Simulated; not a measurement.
The gradient vanishes at this geometry of C2H2O.

```xyz
5

C     -0.4511     0.2714    -0.0886
O     -0.8294    -0.9555    -0.0301
C      0.7248    -0.0213     0.5095
H     -1.0471     1.1393    -0.3988
H      1.6028    -0.4340     0.0082
```
Charge 0, spin multiplicity 1.

Is this stationary point a minimum or a saddle point for PBE-D3(BJ)/def2-TZVP, restricted as run? Give the evidence from the Hessian.

Minimum. Harmonic wavenumbers (cm⁻¹): 359, 531, 727, 947, 1126, 1403 (the lowest ones). The finite-difference Hessian keeps the D3 coordination weights fixed. Another start of this set ends 317.0 kJ/mol lower at this level (C=C=O; C2v).
